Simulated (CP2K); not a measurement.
# CH3FO2 (SMILES OC(O)F): AM1

Aim: the energy change on altering one bond length of CH3FO2 at AM1, from 2 runs. 

The results are computed with CP2K 2026.2.

3 further runs of the same task are left out: 3 set aside as unsound or not needed.

## 1. The system as given

CH3FO2 has 7 atoms, charge 0, and is taken as a singlet. SMILES: `OC(O)F`. The shape is that of a GFN2-xTB optimisation. This is one conformer, not always the lowest.

Bond lengths: O1–C2 1.378 Å, C2–O3 1.360 Å, C2–F4 1.365 Å, O1–H5 0.963 Å, C2–H6 1.103 Å, O3–H7 0.968 Å. Angles: O1–C2–O3 113.9°, O1–C2–F4 105.2°, O3–C2–F4 110.1°, O1–C2–H6 113.1°, O3–C2–H6 107.5°, F4–C2–H6 106.9°, C2–O1–H5 109.8°, C2–O3–H7 109.6°.

## 2. The energy at AM1

File qs.inp:

```
&GLOBAL
    PROJECT qs
    RUN_TYPE ENERGY
    PRINT_LEVEL MEDIUM
&END GLOBAL

&FORCE_EVAL
    METHOD Quickstep
    &DFT
        &QS
            METHOD AM1
            EPS_DEFAULT 1.0E-10
            &SE
                &COULOMB
                    CUTOFF [angstrom] 50
                    RC_RANGE [angstrom] 0
                &END COULOMB
                &EXCHANGE
                    CUTOFF [angstrom] 50
                    RC_RANGE [angstrom] 0
                &END EXCHANGE
            &END SE
        &END QS
        &POISSON
            PERIODIC NONE
            POISSON_SOLVER ANALYTIC
        &END POISSON
        &SCF
            SCF_GUESS ATOMIC
            EPS_SCF 1.0E-06
            MAX_SCF 100
            ADDED_MOS 4
            &DIAGONALIZATION
                ALGORITHM STANDARD
            &END DIAGONALIZATION
            &MIXING
                METHOD DIRECT_P_MIXING
                ALPHA 0.4
            &END MIXING
        &END SCF
        &PRINT
            &MOMENTS
                PERIODIC F
                REFERENCE COM
                MAX_MOMENT 1
            &END MOMENTS
            &MO ON
                ENERGIES T
                OCCUPATION_NUMBERS T
                NDIGITS 6
                &EACH
                    QS_SCF 0
                &END EACH
                ADD_LAST NUMERIC
            &END MO
            &HIRSHFELD OFF
            &END HIRSHFELD
        &END PRINT
    &END DFT
    &SUBSYS
        &CELL
            ABC 10.4 10.4 10.3
            PERIODIC NONE
        &END CELL
        &COORD
            O      4.106120     5.499575     4.263120
            C      4.550290     5.293775     5.551740
            O      5.880730     5.519645     5.717410
            F      4.258730     3.988375     5.825930
            H      4.270080     6.411625     4.002850
            H      4.014930     5.905905     6.297150
            H      6.385070     4.915985     5.153200
        &END COORD
    &END SUBSYS
&END FORCE_EVAL
```

Run with:

```
OMP_NUM_THREADS=1 cp2k.psmp -i qs.inp -o qs.out
```

Log:

```text
CP2K| version string:                                       CP2K version 2026.2
[...]
 GLOBAL| Method name                                                        CP2K
[...]
 GLOBAL| Run type                                                         ENERGY
[...]
                             - Atoms:                                          7
[...]
                             - Spherical basis functions:                     19
[...]
 Number of electrons:                                                         26
[...]
     1 P_Mix/Diag. 0.40E+00    0.0     0.77401707       -41.9793319257 -4.20E+01
[...]
    18 DIIS/Diag.  0.90E-07    0.0     0.00000016       -47.6637667628 -2.57E-12
  *** SCF run converged in    18 steps ***
  Core-core repulsion energy [eV]:                           1880.02338229721090
  Core Hamiltonian energy [eV]:                             -2162.38659415893426
  Two-electron integral energy [eV]:                        -2029.26768313826483
  Electronic energy [eV]:                                   -3177.02043572806679
  Total energy [eV]:                                        -1296.99705343085566
  Atomic reference energy [eV]:                              1289.66785115026778
  Heat of formation [kcal/mol]:                              -169.01543315222210
[...]
 SE_DIPOLE| Moment [Debye]         -0.43947210      -1.64321986       0.37023536
 SE_DIPOLE| Derivative [a.u.]       0.00000000       0.00000000       0.00000000
 ENERGY| Total FORCE_EVAL ( QS ) energy [hartree]            -47.663766762760872
[...]
```

It took 1.1 s on 1 thread of Intel Xeon Platinum 8488C (Sapphire Rapids), shared host; peak memory 0.18 GiB.

## 3. The distorted shape

File job.inp:

```
&FORCE_EVAL
    METHOD Quickstep
    &DFT
        CHARGE 0
        MULTIPLICITY 1
        &QS
            METHOD AM1
            EPS_DEFAULT 1.0E-10
            &SE
                &COULOMB
                    CUTOFF [angstrom] 50
                    RC_RANGE [angstrom] 0
                &END COULOMB
                &EXCHANGE
                    CUTOFF [angstrom] 50
                    RC_RANGE [angstrom] 0
                &END EXCHANGE
            &END SE
        &END QS
        &POISSON
            PERIODIC NONE
            POISSON_SOLVER ANALYTIC
        &END POISSON
        &SCF
            SCF_GUESS ATOMIC
            EPS_SCF 1.0E-06
            MAX_SCF 100
            ADDED_MOS 4
            &DIAGONALIZATION
                ALGORITHM STANDARD
            &END DIAGONALIZATION
            &MIXING
                METHOD DIRECT_P_MIXING
                ALPHA 0.4
            &END MIXING
        &END SCF
        &PRINT
            &MOMENTS
                PERIODIC F
                REFERENCE COM
                MAX_MOMENT 1
            &END MOMENTS
            &MO ON
                ENERGIES T
                OCCUPATION_NUMBERS T
                NDIGITS 6
                &EACH
                    QS_SCF 0
                &END EACH
                ADD_LAST NUMERIC
            &END MO
            &HIRSHFELD OFF
            &END HIRSHFELD
        &END PRINT
    &END DFT
    &SUBSYS
        &CELL
            ABC [angstrom] 10.4 10.5 10.3
            PERIODIC NONE
        &END CELL
        &COORD
            O      4.106120     5.503963     4.276136
            C      4.550290     5.298163     5.564756
            O      5.880730     5.524033     5.730426
            F      4.258730     3.992763     5.838946
            H      4.286479     6.507237     3.989834
            H      4.014930     5.910293     6.310166
            H      6.385070     4.920373     5.166216
        &END COORD
    &END SUBSYS
&END FORCE_EVAL

&GLOBAL
    PROJECT_NAME job
    RUN_TYPE ENERGY
    PRINT_LEVEL MEDIUM
&END GLOBAL
```

Run with:

```
OMP_NUM_THREADS=1 cp2k.psmp -i job.inp -o job.out
```

Log:

```text
CP2K| version string:                                       CP2K version 2026.2
[...]
 GLOBAL| Method name                                                        CP2K
[...]
 GLOBAL| Run type                                                         ENERGY
[...]
                             - Atoms:                                          7
[...]
                             - Spherical basis functions:                     19
[...]
 Number of electrons:                                                         26
[...]
     1 P_Mix/Diag. 0.40E+00    0.0     0.76018234       -42.0397995212 -4.20E+01
[...]
    18 DIIS/Diag.  0.13E-06    0.0     0.00000019       -47.6578013663 -3.26E-12
  *** SCF run converged in    18 steps ***
  Core-core repulsion energy [eV]:                           1873.46199641267435
  Core Hamiltonian energy [eV]:                             -2161.63691158073516
  Two-electron integral energy [eV]:                        -2017.31962314092425
  Electronic energy [eV]:                                   -3170.29672315119706
  Total energy [eV]:                                        -1296.83472673852293
  Atomic reference energy [eV]:                              1289.66785115026778
  Heat of formation [kcal/mol]:                              -165.27209040270105
[...]
 SE_DIPOLE| Moment [Debye]         -0.43929234      -1.77315067       0.44935170
 SE_DIPOLE| Derivative [a.u.]       0.00000000       0.00000000       0.00000000
 ENERGY| Total FORCE_EVAL ( QS ) energy [hartree]            -47.657801366322801
[...]
```

Wall time 1.1 s (1 thread of Intel Xeon Platinum 8488C (Sapphire Rapids), shared host); peak memory 0.19 GiB.

## 4. Results

Level: AM1.

```
                                                         quantity            value
                                        first shape: total energy     -47.66377 Eh
                                       first shape: dipole moment           1.74 D
                                         first shape: HOMO energy        -12.25 eV
                                         first shape: LUMO energy          2.56 eV
                                       first shape: HOMO–LUMO gap         14.81 eV
                                   first shape: heat of formation  -169.0 kcal/mol
                                    distorted shape: total energy     -47.65780 Eh
                                   distorted shape: dipole moment           1.88 D
                                     distorted shape: HOMO energy        -12.17 eV
                                     distorted shape: LUMO energy          2.40 eV
                                   distorted shape: HOMO–LUMO gap         14.56 eV
                               distorted shape: heat of formation  -165.3 kcal/mol
energy change with the O1–H5 bond stretched from 0.963 to 1.059 Å         0.162 eV
```

With the O1–H5 bond stretched from 0.963 to 1.059 Å the energy rises by 0.16 eV (15.7 kJ/mol). The first shape isn't relaxed at this level, so the change isn't measured from a minimum.
